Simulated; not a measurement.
Abridged output of a molecular run:

```
Functional definition: HF
1440 factors; integrals over basis functions are off by at most 1.1e-3 eV
mean field evaluation 1: about -7372.4855 eV, gradient 3.8e1 eV
mean field evaluation 2: about -7372.7354 eV, gradient 3.8e1 eV
mean field evaluation 4: about -7376.1067 eV, gradient 4.1e0 eV
mean field evaluation 8: about -7376.1580 eV, gradient 2.7e-1 eV
mean field -7376.15838030 eV, -271.0688207361 hartree, gradient 2.3e-6 eV, S^2 0.000000; 0 other end points of the search recorded, 0 dependent functions left out
5 core orbitals not correlated: weight in the atoms' cores, before any rotation towards them, 1.000 or more for the frozen orbitals, at most 0.000 for the correlated occupied ones
reference -7376.15838030 eV, -271.0688207361 hartree; 15, 15 occupied and 219, 219 virtual orbitals, 1440 factors
second order -25.95843914 eV of doubles, -0.00000000 eV of singles
cycle   1  -26.10641892 eV  change   -1.5e-1 eV  update   1.0e-1
cycle   2  -26.69700233 eV  change   -5.9e-1 eV  update   3.1e-2
cycle   3  -26.83275060 eV  change   -1.4e-1 eV  update   1.6e-2
cycle   4  -26.82059617 eV  change    1.2e-2 eV  update   3.9e-3
cycle   5  -26.81958392 eV  change    1.0e-3 eV  update   1.7e-3
cycle   6  -26.82046876 eV  change   -8.8e-4 eV  update   5.1e-4
cycle   7  -26.82019115 eV  change    2.8e-4 eV  update   1.8e-4
cycle   8  -26.82007683 eV  change    1.1e-4 eV  update   6.9e-5
cycle   9  -26.82009473 eV  change   -1.8e-5 eV  update   3.1e-5
perturbative correction -1.05791405 eV, -0.0388776242 hartree
Total energy: -7404.03638908 eV, -272.0933186625 hartree
```

Its atoms:

Z-matrix (Å, degrees):
```
C
F 1 1.399
N 1 1.398 2 113.4
H 1 1.093 2 106.4 3 -120.8
H 1 1.091 2 106.5 3 121.0
C 3 1.385 1 122.3 2 -72.4
H 3 1.005 1 116.7 2 82.0
C 6 1.331 3 126.9 1 -0.3
H 6 1.086 3 112.9 1 -177.8
H 8 1.081 6 119.5 3 -174.8
H 8 1.082 6 122.8 3 5.9
```

Task: Which basis set was used?
A. def2-SVP
B. def2-TZVPP
C. cc-pV(Q+d)Z
D. cc-pV(D+d)Z

Result: B. It gives 239 functions.

Task: Write the keys of the input that set method, charge and spin (a neutral closed shell needs none for the last two).

Result: 
```yaml
correlation: {method: ccsd_t}
```

Wall time of a run on this molecule (11 atoms): CCSD(T)/def2-TZVPP single point, 1.9 min. It ran on 4 threads of Arm Neoverse V2. The host was shared, and the program was a development build.
